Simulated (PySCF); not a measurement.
Geometry:
| atom | x (Å) | y (Å) | z (Å) |
| --- | --- | --- | --- |
| N1 | 2.254 | -0.710 | 0.074 |
| C2 | 1.218 | -0.208 | 0.150 |
| C3 | -0.036 | 0.425 | 0.248 |
| C4 | -1.153 | -0.227 | -0.031 |
| O5 | -2.135 | -0.771 | -0.267 |
| H6 | -0.124 | 1.460 | 0.554 |

PySCF 2.14 calculation with σ from GIAO-B97-2/pcSseg-2 and PBE0-D3(BJ)/def2-TZVP geometry; in vacuum, one conformer, no relativistic terms.

References, each an isolated molecule treated in the same way: 13C and 1H against TMS; 15N against NH3; 17O against H2O.

```tsv
atoms	nucleus	count	δ (ppm)
C3	13C	1	?
O5	17O	1	375.3
C4	13C	1	198.9
N1	15N	1	325.5
C2	13C	1	?
H6	1H	1	3.50
```

Q: Complete the table.

A: 
- C2: 110.9 ppm, nitrile carbon; C≡N carbons fall here, among the sp2 signals but without a proton
- C3: 6.5 ppm, terminal carbon of a ketene

Shifts are as computed. Against solution values, carbons near 30 ppm lie about +3 ppm off and those near 130 ppm about +7 ppm. Of 1211 compounds with measured shifts, 218 miss one by over three times the rms of a fit or turn the order of signals round; such compounds aren't used in these exercises. Unscaled 17O shifts of doubly bonded oxygen tend to come out too high, by tens of ppm or more. Experimental scales use liquid or dissolved standards, which lie at an offset from isolated NH3 (liquid NH3: subtract about 20 ppm) and H2O (liquid H2O: subtract about 36 ppm). Unscaled 15N shifts of sp2 nitrogen come out 20 to 40 ppm too high even then.

Time and hardware: the B97-2/pcSseg-2 NMR shielding run behind this (6 atoms in its input) took 18 s of wall time on one thread of Arm Neoverse N1, with a peak memory of 0.71 GiB. The host was shared with other jobs, which can slow a run.
